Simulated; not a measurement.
Input (BHLYP/def2-TZVPD):

Input:
```yaml
crystal:
  periodic: [false, false, false]
  atoms:
    - {symbol: C, position_ang: [0.00010828, -0.00148279, -0.32151983]}
    - {symbol: C, position_ang: [-0.00039060, 0.00534905, 1.15985624]}
    - {symbol: F, position_ang: [-0.00863346, 1.24906228, -0.79005262]}
    - {symbol: F, position_ang: [1.08957641, -0.62224940, -0.78105262]}
    - {symbol: F, position_ang: [-1.08015060, -0.63766366, -0.78171222]}
    - {symbol: N, position_ang: [-0.00077674, 0.01063706, 2.30647695]}
basis:
  gaussian:
    orbitals: def2-TZVPD
hamiltonian:
  xc: {name: BHLYP}
total_charge: 1
magnetization: {spin_polarized: true, initial_magnetization: 1}
```

End of the output:

```
WARN dft: RAYON_NUM_THREADS=4 ignored (pool sized by the plan → 4); use --threads N
Functional definition: BHLYP
integrals: 0.15 GiB planned
1308 factors; their error is unknown
mean field: 1.86 GiB planned
mean field evaluation 1: about -11693.8016 eV, gradient 4.6e1 eV
mean field evaluation 2: about -11690.2825 eV, gradient 5.8e1 eV
mean field evaluation 4: about -11699.3706 eV, gradient 2.0e0 eV
mean field evaluation 8: about -11699.3926 eV, gradient 8.0e-2 eV
mean field evaluation 16: about -11699.4603 eV, gradient 4.3e-3 eV
mean field evaluation 32: about -11699.4603 eV, gradient 4.6e-5 eV
mean field evaluation 64: about -11699.3966 eV, gradient 3.0e0 eV
mean field -11699.46025877 eV, -429.9472343308 hartree, gradient 8.3e-6 eV, S^2 0.752506; 3 other end points of the search recorded, 0 dependent functions left out
reference -11699.46040835 eV, -429.9472398277 hartree; 23, 22 occupied and 208, 209 virtual orbitals, 1308 factors
Total energy: -11699.46040835 eV, -429.9472398277 hartree
```
